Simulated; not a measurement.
Species: H2O2, charge 0, singlet. H2O2 (hydrogen peroxide, SMILES OO).
B3LYP-D3(BJ)/def2-TZVP minimum from the program:
```
O
H 1 0.9680
O 1 1.4504 2 100.54
H 3 0.9680 1 100.54 2 115.91
```
Charge 0, spin multiplicity 1.

Total energies in hartree. Radicals and triplets start from unrestricted determinants; spin-orbit coupling is neglected. Correlated methods leave the cores frozen. No relativity. Where a partner has so few electrons that a lower coupled-cluster level is exact, that level stands in.

```tsv
species	HF/cc-pVTZ	CCSD(T)/cc-pVTZ	HF/cc-pVQZ	CCSD(T)/cc-pVQZ	CCSDT(Q)/cc-pVTZ
1: H2O2 (SMILES OO)	-150.83573	-151.35850	-150.84801	-151.40811	-151.35976
2: O (triplet)	-74.81176	-74.97396	-74.81729	-74.99357	-74.97430
3: H (doublet)	-0.49981	-0.49981	-0.49995	-0.49995	-0.49981
```

Problem. Work out the enthalpy of formation at 298 K (by atomisation, with harmonic B3LYP-D3(BJ) thermal terms and the atoms' measured values of the G2/97 table; no spin-orbit terms) in kcal/mol: take Hartree-Fock from cc-pVQZ, extrapolate the CCSD(T) correlation energy as X^-3 (X = 3, 4), and add CCSDT(Q) - CCSD(T) in cc-pVTZ. The further terms named in the bracket sum to +0.37655 hartree. 1 hartree = 627.51 kcal/mol.

Solution. 
Species 1: correlation (64·(-0.56010) - 27·(-0.52277))/37 = -0.58734; step -0.00126; E1 = -150.84801 + (-0.58734) + (-0.00126) = -151.43661
Species 2: correlation (64·(-0.17628) - 27·(-0.16220))/37 = -0.18655; step -0.00034; E2 = -74.81729 + (-0.18655) + (-0.00034) = -75.00418
Species 3: correlation (64·(0.00000) - 27·(0.00000))/37 = 0.00000; step +0.00000; E3 = -0.49995 + (0.00000) + (+0.00000) = -0.49995
+1·E1 -2·E2 -2·E3 +0.37655 = -0.05180 hartree = -32.5 kcal/mol. Measured: -32.4 kcal/mol, -135.4 kJ/mol (Active Thermochemical Tables 1.112 (ions: stationary electron), as tabulated in the package chemicals); atomic spin-orbit terms, which the calculations lack, would raise the computed values. The composite differs from it by -0.1 kcal/mol; core, relativistic and spin-orbit terms are not in it.
